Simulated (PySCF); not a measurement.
C5H7Cl.
SMILES: `C[C@]1(Cl)C=CC1`

The calculation used B3LYP/def2-SVPD in PySCF (dipole) on a GFN2-xTB geometry, gas phase.

Masses are those of the commonest isotopes; rigid-rotor values at the optimised geometry. 

Problem. Give the principal moments of inertia and the rotational constants in GHz.

Solution. Ia = 112.47, Ib = 200.69, Ic = 236.85 u·Å²; 505379 MHz·u·Å²/I gives 4493, 2518 and 2134 MHz, that is A = 4.4935, B = 2.5182, C = 2.1338 GHz.

Problem. Classify the top.

Solution. An asymmetric top. Ray's parameter κ = (2B − A − C)/(A − C) = -0.674; −1 is the prolate and +1 the oblate limit.

Problem. Is it planar, by Δ = Ic − Ia − Ib?

Solution. Not planar: Δ = Ic − Ia − Ib = -76.31 u·Å². For a rigid frame Δ = −2 Σ m c², so Σ m c² = 38.16 u·Å² lies off the ab plane: 11.82 from hydrogen and 26.34 from heavier atoms. The atom farthest from that plane is 2.09 Å away.

Problem. Give the coordinates in the principal-axis frame, origin at the centre of mass.

Solution. The sense of each axis is arbitrary; atoms in the order of the calculation.
```json
{"atom": "C1", "mass (u)": "12.000", "a (Å)": "-0.190", "b (Å)": "1.829", "c (Å)": "0.024"}
{"atom": "C2", "mass (u)": "12.000", "a (Å)": "0.075", "b (Å)": "0.339", "c (Å)": "0.009"}
{"atom": "Cl3", "mass (u)": "34.969", "a (Å)": "-1.492", "b (Å)": "-0.533", "c (Å)": "0.003"}
{"atom": "C4", "mass (u)": "12.000", "a (Å)": "1.048", "b (Å)": "-0.204", "c (Å)": "1.020"}
{"atom": "C5", "mass (u)": "12.000", "a (Å)": "1.908", "b (Å)": "-0.626", "c (Å)": "0.097"}
{"atom": "C6", "mass (u)": "12.000", "a (Å)": "1.063", "b (Å)": "-0.191", "c (Å)": "-1.069"}
{"atom": "H7", "mass (u)": "1.008", "a (Å)": "0.756", "b (Å)": "2.366", "c (Å)": "0.036"}
{"atom": "H8", "mass (u)": "1.008", "a (Å)": "-0.755", "b (Å)": "2.121", "c (Å)": "-0.858"}
{"atom": "H9", "mass (u)": "1.008", "a (Å)": "-0.757", "b (Å)": "2.100", "c (Å)": "0.912"}
{"atom": "H10", "mass (u)": "1.008", "a (Å)": "1.014", "b (Å)": "-0.218", "c (Å)": "2.093"}
{"atom": "H11", "mass (u)": "1.008", "a (Å)": "2.868", "b (Å)": "-1.104", "c (Å)": "0.131"}
{"atom": "H12", "mass (u)": "1.008", "a (Å)": "1.491", "b (Å)": "0.577", "c (Å)": "-1.713"}
{"atom": "H13", "mass (u)": "1.008", "a (Å)": "0.669", "b (Å)": "-1.000", "c (Å)": "-1.680"}
```

Problem. List the rotational levels J(Ka,Kc) to J = 5 (K).

Solution. Above 0(0,0), as E/k:
J = 1: 1(0,1) 0.223, 1(1,1) 0.318, 1(1,0) 0.337
J = 2: 2(0,2) 0.667, 2(1,2) 0.746, 2(1,1) 0.801, 2(2,1) 1.086, 2(2,0) 1.088
J = 3: 3(0,3) 1.328, 3(1,3) 1.387, 3(1,2) 1.497, 3(2,2) 1.756, 3(2,1) 1.768, 3(3,1) 2.277, 3(3,0) 2.277
J = 4: 4(0,4) 2.198, 4(1,4) 2.239, 4(1,3) 2.422, 4(2,3) 2.647, 4(2,2) 2.681, 4(3,2) 3.175, 4(3,1) 3.176, 4(4,1) 3.899, 4(4,0) 3.899
J = 5: 5(0,5) 3.275, 5(1,5) 3.300, 5(1,4) 3.571, 5(2,4) 3.758, 5(2,3) 3.831, 5(3,3) 4.297, 5(3,2) 4.303, 5(4,2) 5.021, 5(4,1) 5.021, 5(5,1) 5.952, 5(5,0) 5.952

Problem. Predict some low-J microwave lines.

Solution. The dipole components are |μa| = 2.04 D, |μb| = 0.97 D, |μc| = 0.11 D. The squared components, which scale the intensities, stand as 1.00 : 0.23 : 0.00 (a : b : c). Some lines, for components of 0.1 D or more:

| type | branch | J(Ka,Kc) | MHz | lower level (cm⁻¹) |
| --- | --- | --- | --- | --- |
| a | Q | 1(1,0) ← 1(1,1) | 384 | 0.221 |
| c | Q | 3(1,3) ← 3(0,3) | 1233 | 0.923 |
| c | Q | 1(1,1) ← 1(0,1) | 1975 | 0.155 |
| b | Q | 1(1,0) ← 1(0,1) | 2360 | 0.155 |
| b | Q | 2(1,1) ← 2(0,2) | 2795 | 0.464 |
| b | Q | 3(1,2) ← 3(0,3) | 3535 | 0.923 |
| a | R | 1(0,1) ← 0(0,0) | 4652 | 0.000 |
| c | Q | 3(2,2) ← 3(1,2) | 5383 | 1.041 |
| b | Q | 2(2,0) ← 2(1,1) | 5977 | 0.557 |
| b | R | 1(1,1) ← 0(0,0) | 6627 | 0.000 |
| b | R | 2(0,2) ← 1(1,1) | 7278 | 0.221 |
| b | R | 3(1,2) ← 2(2,1) | 8573 | 0.755 |
| a | R | 2(0,2) ← 1(0,1) | 9253 | 0.155 |
| b | Q | 3(3,1) ← 3(2,2) | 10867 | 1.220 |
| a | R | 3(0,3) ← 2(0,2) | 13758 | 0.464 |
| c | R | 3(2,1) ← 2(1,1) | 20130 | 0.557 |
| b | R | 3(2,1) ← 2(1,2) | 21284 | 0.519 |
| b | R | 3(3,1) ← 2(2,0) | 24772 | 0.756 |

Not checked by GFN2-xTB frequencies. Zero-point vibration and centrifugal distortion are left out. A rigid rotor knows nothing of internal rotation, which can split or shift real lines. Quadrupole hyperfine structure (35Cl) is left out.

Run time: the TDDFT B3LYP/def2-SVPD run behind this (13 atoms in its input) needed 22 s of wall time on one thread (processor not recorded).
